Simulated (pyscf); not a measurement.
**Concerted two-bond exchange: H₃C–SiH₂–SiH₃ → H₃C–SiH₂–SiH₃**

Gas phase, singlet surface, charge 0. Bonds broken: C1–H7, Si2–H4. Bonds formed: C1–H4, Si2–H7. Optimised with ωB97X-D3(BJ)/def2-SVP in PySCF. Correlated levels are frozen-core, on RHF or UHF. ΔMP2 is the change of the MP2 total energy from the triple- to the quadruple-zeta basis.

Transition state (Å):

```xyz
11

C     -0.2084    -0.4844    -0.9072
Si    -0.8980     1.0186    -0.1831
Si    -1.9512     0.9329     1.8924
H     -2.1736     0.3575    -1.1058
H     -0.2644    -1.4608    -0.4008
H      0.2992    -0.5021    -1.8840
H      0.7121     0.9643     0.3829
H     -0.8166     2.3374    -0.8783
H     -1.2501     1.7936     2.8916
H     -1.9024    -0.4832     2.3745
H     -3.3832     1.3451     1.7902
```

One imaginary mode, 1850i cm⁻¹; descent along it reached the two sides named.

```
bond    change  reactant side (Å)  saddle  product side
------  ------  -----------------  ------  ------------
C1–H7   breaks              1.101   2.147           2.8
Si2–H4  breaks              1.495   1.708         2.497
C1–H4    forms                2.8   2.147         1.101
Si2–H7   forms              2.498   1.707         1.495
```

Electronic energies relative to the reactant's lowest minimum found (kcal/mol):

| level | barrier | reaction energy | reverse barrier |
|---|---|---|---|
| ωB97X-D3(BJ)/def2-TZVP | 127.1 | 0.0 | 127.1 |
| PBE/def2-TZVP | 117.4 | 0.0 | 117.4 |
| r²SCAN/def2-TZVP | 121.3 | 0.0 | 121.3 |
| B3LYP-D3(BJ)/def2-TZVP | 120.7 | 0.0 | 120.7 |
| PBE0-D3(BJ)/def2-TZVP | 124.1 | 0.0 | 124.1 |
| M06-2X/def2-TZVP | 127.7 | 0.0 | 127.7 |
| ωB97M-D3(BJ)/def2-TZVP | 125.1 | 0.0 | 125.1 |
| HF/def2-TZVP | 128.0 | 0.0 | 128.0 |
| MP2/def2-QZVPP | 133.9 | 0.0 | 133.9 |
| CCSD/def2-TZVPP | 127.9 | 0.0 | 127.9 |
| CCSD(T)/def2-TZVPP | 126.1 | 0.0 | 126.1 |
| CCSD(T)/def2-TZVPP + ΔMP2(QZVPP) | 125.5 | 0.0 | 125.5 |

With CCSD(T)/def2-TZVPP + ΔMP2(QZVPP) energies and thermal terms (ideal gas, 1 atm, RRHO with modes under 100 cm⁻¹ raised to 100, one conformer, R ln 2 for chiral ones without a mode under 150 cm⁻¹), in kcal/mol:

```csv
T (K),ΔH‡,ΔG‡,ΔH,ΔG
298,119.3,119.5,0.0,0.0
600,119.5,119.6,0.0,0.0
900,119.8,119.5,0.0,0.0
1200,119.9,119.4,0.0,0.0
```

From the product side, H₃C–SiH₂• + SiH₃• lies, by one bond made or cut, 45.0 kcal/mol under this saddle at ωB97M-D3(BJ)/def2-TZVP. The same reactants have a lower exit, to H₃C–SiH₂• + SiH₃• (no saddle counted: cutting one bond costs +80.1 kcal/mol at ωB97M-D3(BJ)/def2-TZVP, against +125.1 kcal/mol here). This is the saddle that the search found; another between the same sides may lie lower. The saddle was optimised as a closed shell, and that solution is unstable to symmetry breaking (the minimum's is stable): a lower broken-symmetry solution exists there, so treat all the barriers with care. The CCSD(T) − MP2 part came from the unnamed code, without density fitting, on the same reference.
